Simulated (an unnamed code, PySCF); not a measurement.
The scaffold allenyl-X carries different groups X. Isolated molecules, 0 K electronic values unless said otherwise. One relaxed conformer stands for each flexible species; it need not be the lowest. Strings in code marks are SMILES.

Quantity: vertical ionisation energy (energy after one electron is removed minus that of the parent at the parent's geometry), in eV. The restricted reference of `C=C=CF` is unstable towards unrestricted orbitals.

Level 1: B3LYP/6-31G* // PBE0-D3(BJ)/def2-TZVP (PySCF)
Level 2: PBE/6-31G* // PBE0-D3(BJ)/def2-TZVP (PySCF)
Level 3: minus the HOMO energy of ωB97X-D3(BJ)/def2-TZVP // PBE0-D3(BJ)/def2-TZVP (PySCF)
Level 4: HF/def2-TZVPP // PBE0-D3(BJ)/def2-TZVP (unnamed code)

```tsv
species	level 1	level 2	level 3	level 4
`C=C=CCl`	9.41	9.27	9.73	8.65
`C=C=CF`	9.62	9.47	9.91	8.77
`C=C=[CH][AlH2]`	9.05	8.89	9.52	8.21
`C=C=CBr`	9.22	9.06	9.61	8.64
`C=C=CC`	9.22	9.13	9.61	8.18
`C=C=C`	9.89	9.84	10.16	8.72
```
